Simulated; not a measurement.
## Cost against result

The pair of HCN (SMILES C#N, atoms 1–3) and SO₂ (SMILES O=S=O, atoms 4–6), both closed shells, in one local arrangement (a lower one may exist), relaxed at PBE0-D4/def2-TZVP:

C1  (0.043, -0.246, -1.988)
N2  (0.015, -0.620, -3.071)
H3  (0.070, 0.105, -0.974)
O4  (0.165, 0.993, 1.017)
S5  (0.008, 0.570, 2.380)
O6  (-0.301, -0.802, 2.635)
(Å)

Interaction energies are counterpoise-corrected; the time is that of the whole pair.

Basis: as named in each row; cores frozen in the correlated methods. B3LYP uses VWN-RPA correlation. Extrapolation: Hartree–Fock as exp(−7.88 √X), correlation as X^−2.97.

Times are rough, for one single point on 4 threads of a shared host (AMD EPYC 9R45).

The estimate by CCSD(T) at an estimated basis limit (MP2 extrapolated from triple and quadruple zeta, plus CCSD(T) − MP2 in triple zeta) is -2.79 kcal/mol.

| method | basis | time (s) | interaction energy (kcal/mol) | method less estimate |
| --- | --- | --- | --- | --- |
| HF | STO-3G | under 1 | -2.03 | 0.75 |
| PBE-D4 | STO-3G | under 1 | -3.97 | -1.18 |
| SPW92 | def2-SVP | under 1 | -4.57 | -1.79 |
| PBE-D4 | def2-SVP | under 1 | -3.49 | -0.71 |
| B3LYP-D4 | 6-31G | under 1 | -4.17 | -1.39 |
| PBE0-D4 | def2-SVP | under 1 | -3.71 | -0.92 |
| PBE-D4 | def2-TZVPPD | under 1 | -2.81 | -0.02 |
| revPBE-D4 | def2-TZVPPD | under 1 | -2.38 | 0.41 |
| BLYP-D4 | def2-TZVPPD | under 1 | -2.64 | 0.15 |
| CCSD(T) | def2-SVP | under 1 | -2.74 | 0.05 |
| PBE0-D4 | def2-TZVPPD | under 1 | -2.97 | -0.18 |
| B3LYP-D4 | def2-TZVPPD | under 1 | -2.97 | -0.18 |
| wB97M-V | def2-SVP | under 1 | -3.67 | -0.88 |
| HSE06-D4 | def2-TZVPPD | under 1 | -2.97 | -0.18 |
| r2SCAN-D4 | def2-TZVPPD | 1 | -2.50 | 0.29 |
| wB97X-V | def2-TZVPPD | 2 | -2.80 | -0.01 |
| B2PLYP | def2-TZVPPD | 2 | -2.40 | 0.39 |
| B97M-V | def2-TZVPPD | 2 | -2.76 | 0.03 |
| wB97M-V | def2-TZVPPD | 2 | -2.81 | -0.02 |
| MP2 | def2-QZVPPD | 5 | -2.60 | 0.19 |
| CCSD(T) | def2-TZVPPD | 25 | -2.61 | 0.17 |

T1 diagnostic: at most 0.022. The restricted Hartree–Fock reference is unstable towards an unrestricted one at one or more of these structures.
